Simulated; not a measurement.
# AlO3: from a trial structure to a relaxed crystal

The calculation used an electronic-structure code, DFT PBE, scalar-relativistic, plane waves, PAW. Cutoff 420 eV, Γ-centred k mesh, Gaussian smearing, collinear spin, first started from parallel moments.

The start puts AlO3 on the BiF3 (D0_3) structure type (Fm-3m, No. 225), with Al in place of Bi, O in place of F, at a guessed volume.

```yaml
crystal:
  lattice:
    - [0.00000, 2.78152, 2.78152]
    - [2.78152, 0.00000, 2.78152]
    - [2.78152, 2.78152, 0.00000]
  atoms:
    - { symbol: Al, position: [0.00000, 0.00000, 0.00000] }
    - { symbol: O, position: [0.50000, 0.50000, 0.50000] }
    - { symbol: O, position: [0.25000, 0.25000, 0.25000] }
    - { symbol: O, position: [0.75000, 0.75000, 0.75000] }
```

Cell and atoms relax at zero pressure; the relaxation can't lower the symmetry of the start. After a coarse first stage the cell is made exact in the group found at 0.06 Å.

Formation energies are uncorrected and refer to the elements' standard structures at the same level (O₂ as a molecule).

Task: What does it relax into?

Result: It keeps Fm-3m (No. 225). The result has the BiF3 (D0_3) structure. Conventional cell: a = 5.135 Å. Al is coordinated by 8 O at 2.22 Å and 6 O at 2.57 Å; O on Wyckoff site b (1 atom of the primitive cell) has 8 O at 2.22 Å and 6 Al at 2.57 Å; O on Wyckoff site c (2 atoms of the primitive cell) has 4 Al at 2.22 Å, 4 O at 2.22 Å and 6 O at 2.57 Å.

```cif
data_structure
_symmetry_space_group_name_H-M 'Fm-3m'
_symmetry_Int_Tables_number 225
_cell_length_a 5.1353
_cell_length_b 5.1353
_cell_length_c 5.1353
_cell_angle_alpha 90.000
_cell_angle_beta 90.000
_cell_angle_gamma 90.000
_cell_volume 135.43
loop_
_atom_site_label
_atom_site_type_symbol
_atom_site_symmetry_multiplicity
_atom_site_Wyckoff_symbol
_atom_site_fract_x
_atom_site_fract_y
_atom_site_fract_z
_atom_site_occupancy
Al1 Al 4 a 0.00000 0.00000 0.00000 1
O1 O 4 b 0.50000 0.00000 0.00000 1
O2 O 8 c 0.25000 0.75000 0.75000 1
```

Task: What are its volume, energy, gap and moment?

Result: The volume per atom is 8.46 Å³. The density is 3.68 g/cm³, the energy over the elements is -0.17 eV/atom and the gap on the 16×16×16 mesh is 0 eV (a metal). The net moment per atom is 0.75 μB and the largest site moment is 1.58 μB.

The final run used a 16×16×16 mesh on its 4-atom cell and 0.10 eV smearing. For metals, differences of a few meV/atom aren't resolved. Symmetry constrained the relaxation, so the result can be a saddle point.

Cost: 3 runs of about 0.38 core-minutes in all, on Intel Xeon 6975P-C (Granite Rapids) (shared hosts).